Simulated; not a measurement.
**A small benchmark: atomisation enthalpy at 298 K**

10 molecules with nitrogen; the atomisation enthalpy at 298 K in kJ/mol, computed less measured. Shapes, held fixed at every level: PBE0-D4/def2-TZVP. Flexible molecules stand in one conformer, not always the lowest. Thermal terms are harmonic and unscaled (PBE0-D4/def2-TZVP); the spin-orbit lowering of the free atoms is taken from their spectra. Programs: an electronic-structure code. Measured values: Active Thermochemical Tables, CRC Handbook of Chemistry and Physics, NIST-JANAF tables.

Levels: A = HF/def2-SVP; B = PBE-D4/def2-TZVPP; C = CCSD(T)/def2-TZVPP; D = CCSD(T)/CBS estimate.

```json
{"molecule": "NF3 (nitrogen trifluoride)", "from tabulated heats": "843", "A": "-721", "B": "+162", "C": "-62", "D": "-3"}
{"molecule": "HNO3 (peroxynitrous acid)", "from tabulated heats": "1451", "A": "-1059", "B": "+203", "C": "-89", "D": "-5"}
{"molecule": "C2H3N (acetonitrile)", "from tabulated heats": "2486", "A": "-741", "B": "+85", "C": "-77", "D": "-11"}
{"molecule": "CH5N (methylamine)", "from tabulated heats": "2300", "A": "-685", "B": "+39", "C": "-64", "D": "0"}
{"molecule": "C3H4N2 (imidazole)", "from tabulated heats": "3835", "A": "-1240", "B": "+198", "C": "-137", "D": "-15"}
{"molecule": "C2H7N (ethanamine)", "from tabulated heats": "3480", "A": "-962", "B": "+64", "C": "-89", "D": "0"}
{"molecule": "C4H7N (isobutyronitrile)", "from tabulated heats": "4843", "A": "-1308", "B": "+121", "C": "-136", "D": "-21"}
{"molecule": "C4H7NO (2-methyloxazoline)", "from tabulated heats": "5246", "A": "-1528", "B": "+179", "C": "-159", "D": "-19"}
{"molecule": "C5H7N (1-methylpyrrole)", "from tabulated heats": "5480", "A": "-1494", "B": "+202", "C": "-162", "D": "-21"}
{"molecule": "C4H9N (cyclobutylamine)", "from tabulated heats": "5261", "A": "-1431", "B": "+125", "C": "-143", "D": "-14"}
```

Problem. Sum up the errors.

Solution. 
```json
{"level": "HF/def2-SVP", "kind": "Hartree–Fock", "mean error": "-1116.9", "mean absolute error": "1116.9", "worst case": "C4H7NO"}
{"level": "PBE-D4/def2-TZVPP", "kind": "GGA", "mean error": "+137.8", "mean absolute error": "137.8", "worst case": "HNO3"}
{"level": "CCSD(T)/def2-TZVPP", "kind": "coupled cluster or CI", "mean error": "-111.8", "mean absolute error": "111.8", "worst case": "C5H7N"}
{"level": "CCSD(T)/CBS estimate", "kind": "coupled cluster or CI", "mean error": "-10.9", "mean absolute error": "10.9", "worst case": "C4H7N"}
```

On this set CCSD(T)/CBS estimate has the smallest mean absolute error and HF/def2-SVP the largest. HF/def2-SVP is too low in 10 of 10; PBE-D4/def2-TZVPP is too high in 10 of 10; CCSD(T)/def2-TZVPP is too low in 10 of 10; CCSD(T)/CBS estimate is too low in 8 of 10. Heats of the atoms come from ATcT where it has them. The levels differ in basis as well as in method. For HF/def2-SVP and CCSD(T)/def2-TZVPP the error tends to grow with the atomisation enthalpy. Hartree–Fock lacks correlation and underbinds. Correlated wave functions converge slowly with the basis. T1 is large for HNO3 (0.025), so single-reference values are less sure there. The CBS estimate extrapolates MP2 from def2-TZVPP and def2-QZVPP and adds CCSD(T) − MP2 in the triple-zeta set, cores frozen. The set is small.

Wall time of the runs with 4 to 14 atoms in the input, where recorded: PBE-D4/def2-TZVPP single point (10 runs), 0.45 to 3 s each; CCSD(T)/def2-SVP single point (10 runs), 0.4 to 10 s each; CCSD(T)/def2-TZVPP single point (10 runs), 3.1 s to 5 min each; PBE0-D4/def2-TZVP vibrational analysis (10 runs), 11 s to 3.5 min each. They ran on 2 to 4 threads of various Arm Neoverse and Intel Xeon processors (where recorded). Launch command of the longest: `dft run in.yaml --threads 4 --pin off --events-out ev --progress --plain --max-ram 10444MiB`. Each time covers all that its run computed. Some hosts were shared with other jobs. The program was a development build.
